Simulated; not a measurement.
# Molecular dynamics of BFH$_{3}$N

The input (input.yaml):

```yaml
crystal:
  periodic: [false, false, false]
  atoms:
    - { symbol: B, position_ang: [0.1652, 0.3286, 0.3404] }
    - { symbol: H, position_ang: [1.3784, -0.3398, -0.278] }
    - { symbol: "N", position_ang: [-0.7601, -0.3066, -0.3632] }
    - { symbol: H, position_ang: [0.5159, -0.6572, -0.6295] }
    - { symbol: F, position_ang: [0.4673, 1.2089, 1.2748] }
    - { symbol: H, position_ang: [-1.7667, -0.2338, -0.3446] }
magnetization:
  spin_polarized: true
basis:
  gaussian: { orbitals: "6-31G*" }
hamiltonian:
  xc: revpbe
md:
  timestep: 0.5
  n_steps: 150
  ensemble: nve
  temperature: 1000.0
  initial_velocities: maxwell_boltzmann
  seed: 515352
```

Run as:

```bash
$ dft run input.yaml --threads 1 --pin off --max-ram 2048MiB --backend cpu --events-out ev --progress --plain --runs-dir out
```

It starts from a rough guess of a transition structure, not a stationary point.

Output, in part (one step line in 6, the closing report, with atoms numbered from 0):

```
md step     0: t =     0.00 fs  T =  1000.0 K  F+E_penalty+E_count = -4929.32706605 eV  E_kin = 0.517040 eV  conserved = -4928.81002605 eV  (29 SCF iters)
md step     6: t =     3.00 fs  T =  1249.3 K  F+E_penalty+E_count = -4929.45437984 eV  E_kin = 0.645960 eV  conserved = -4928.80841982 eV  (31 SCF iters)
md step    12: t =     6.00 fs  T =  3312.2 K  F+E_penalty+E_count = -4930.52047997 eV  E_kin = 1.712526 eV  conserved = -4928.80795433 eV  (29 SCF iters)
md step    18: t =     9.00 fs  T =  5719.2 K  F+E_penalty+E_count = -4931.77223872 eV  E_kin = 2.957059 eV  conserved = -4928.81517948 eV  (29 SCF iters)
md step    24: t =    12.00 fs  T =  4412.7 K  F+E_penalty+E_count = -4931.09440528 eV  E_kin = 2.281559 eV  conserved = -4928.81284584 eV  (30 SCF iters)
md step    30: t =    15.00 fs  T =  2941.3 K  F+E_penalty+E_count = -4930.32957590 eV  E_kin = 1.520750 eV  conserved = -4928.80882589 eV  (30 SCF iters)
md step    36: t =    18.00 fs  T =  4340.7 K  F+E_penalty+E_count = -4931.06250159 eV  E_kin = 2.244336 eV  conserved = -4928.81816534 eV  (30 SCF iters)
md step    42: t =    21.00 fs  T =  3357.7 K  F+E_penalty+E_count = -4930.54924580 eV  E_kin = 1.736046 eV  conserved = -4928.81320021 eV  (31 SCF iters)
md step    48: t =    24.00 fs  T =  2630.4 K  F+E_penalty+E_count = -4930.16656294 eV  E_kin = 1.360031 eV  conserved = -4928.80653203 eV  (30 SCF iters)
md step    54: t =    27.00 fs  T =  4342.2 K  F+E_penalty+E_count = -4931.05738561 eV  E_kin = 2.245070 eV  conserved = -4928.81231515 eV  (30 SCF iters)
md step    60: t =    30.00 fs  T =  4960.9 K  F+E_penalty+E_count = -4931.37670430 eV  E_kin = 2.564975 eV  conserved = -4928.81172964 eV  (30 SCF iters)
md step    66: t =    33.00 fs  T =  4321.3 K  F+E_penalty+E_count = -4931.05083988 eV  E_kin = 2.234286 eV  conserved = -4928.81655391 eV  (29 SCF iters)
md step    72: t =    36.00 fs  T =  2535.1 K  F+E_penalty+E_count = -4930.11965068 eV  E_kin = 1.310753 eV  conserved = -4928.80889733 eV  (31 SCF iters)
md step    78: t =    39.00 fs  T =  3757.4 K  F+E_penalty+E_count = -4930.76196037 eV  E_kin = 1.942744 eV  conserved = -4928.81921675 eV  (27 SCF iters)
md step    84: t =    42.00 fs  T =  2299.9 K  F+E_penalty+E_count = -4929.99402325 eV  E_kin = 1.189116 eV  conserved = -4928.80490756 eV  (29 SCF iters)
md step    90: t =    45.00 fs  T =  3918.2 K  F+E_penalty+E_count = -4930.83698777 eV  E_kin = 2.025876 eV  conserved = -4928.81111128 eV  (29 SCF iters)
md step    96: t =    48.00 fs  T =  5463.5 K  F+E_penalty+E_count = -4931.63760826 eV  E_kin = 2.824861 eV  conserved = -4928.81274759 eV  (30 SCF iters)
md step   102: t =    51.00 fs  T =  5913.3 K  F+E_penalty+E_count = -4931.87586956 eV  E_kin = 3.057408 eV  conserved = -4928.81846193 eV  (29 SCF iters)
md step   108: t =    54.00 fs  T =  2502.9 K  F+E_penalty+E_count = -4930.09891642 eV  E_kin = 1.294084 eV  conserved = -4928.80483195 eV  (30 SCF iters)
md step   114: t =    57.00 fs  T =  3066.0 K  F+E_penalty+E_count = -4930.39931027 eV  E_kin = 1.585232 eV  conserved = -4928.81407855 eV  (31 SCF iters)
md step   120: t =    60.00 fs  T =  2999.2 K  F+E_penalty+E_count = -4930.36274878 eV  E_kin = 1.550690 eV  conserved = -4928.81205873 eV  (32 SCF iters)
md step   126: t =    63.00 fs  T =  2767.7 K  F+E_penalty+E_count = -4930.24537348 eV  E_kin = 1.431008 eV  conserved = -4928.81436557 eV  (29 SCF iters)
md step   132: t =    66.00 fs  T =  2600.7 K  F+E_penalty+E_count = -4930.14769157 eV  E_kin = 1.344667 eV  conserved = -4928.80302430 eV  (29 SCF iters)
md step   138: t =    69.00 fs  T =  4870.6 K  F+E_penalty+E_count = -4931.33448580 eV  E_kin = 2.518313 eV  conserved = -4928.81617327 eV  (29 SCF iters)
md step   144: t =    72.00 fs  T =  4480.4 K  F+E_penalty+E_count = -4931.13142180 eV  E_kin = 2.316540 eV  conserved = -4928.81488164 eV  (30 SCF iters)
md step   150: t =    75.00 fs  T =  4153.2 K  F+E_penalty+E_count = -4930.95804947 eV  E_kin = 2.147390 eV  conserved = -4928.81065975 eV  (28 SCF iters)
Total energy: -4930.95807174 eV, -181.2093668129 hartree
Atom 0 at     0.352998     0.409939     0.291662 Å, force    -2.509220    -2.450519    -2.015013 eV/Å
Atom 1 at     1.328981     0.099034    -0.151367 Å, force     2.514441    -0.808740    -1.162544 eV/Å
Atom 2 at    -0.743256    -0.280604    -0.352480 Å, force    -2.972325    -3.999951    -2.140433 eV/Å
Atom 3 at    -0.331883    -1.220381    -0.782517 Å, force    -0.736617     2.627197     0.693433 eV/Å
Atom 4 at     0.405436     1.165775     1.306553 Å, force    -0.686653     2.844120     3.034081 eV/Å
Atom 5 at    -1.951556    -0.530190    -0.542966 Å, force     4.390375     1.787893     1.590476 eV/Å
Dipole moment:    -0.252383    -0.288098    -0.190299 e Å
```

All steps were run. The conserved energy stayed within 2.8 meV per atom of its start (net change -0.11 meV per atom), so the integration is sound. The system heated up, since it started high on the potential surface and ran downhill. A run of 0.075 ps of so small a system gives no equilibrium averages. The orbitals stay closed-shell, which can raise the energy where a bond breaks towards radicals; this wasn't checked here.

The step under study would form H2–H4 and break B1–H2, N3–H4. These pairs go: H2–H4 0.98 → 2.21 Å, B1–H2 1.52 → 1.12 Å, N3–H4 1.35 → 1.11 Å. In the last frame they stand as before the step (other bonds may differ from the relaxed reactants and products). Also parted: B1–H4 1.43 → 2.07 Å. It ends as one piece, BFH3N. Pairs count as bonded within 1.25 times the sum of covalent radii (0.12 Å more for H–H).

Last frame:

```xyz
6
Properties=species:S:1:pos:R:3
B 0.353 0.410 0.292
H 1.329 0.099 -0.151
N -0.743 -0.281 -0.352
H -0.332 -1.220 -0.782
F 0.405 1.166 1.307
H -1.952 -0.530 -0.543
```

Run time: 9.3 min on 1 CPU thread of a shared host.
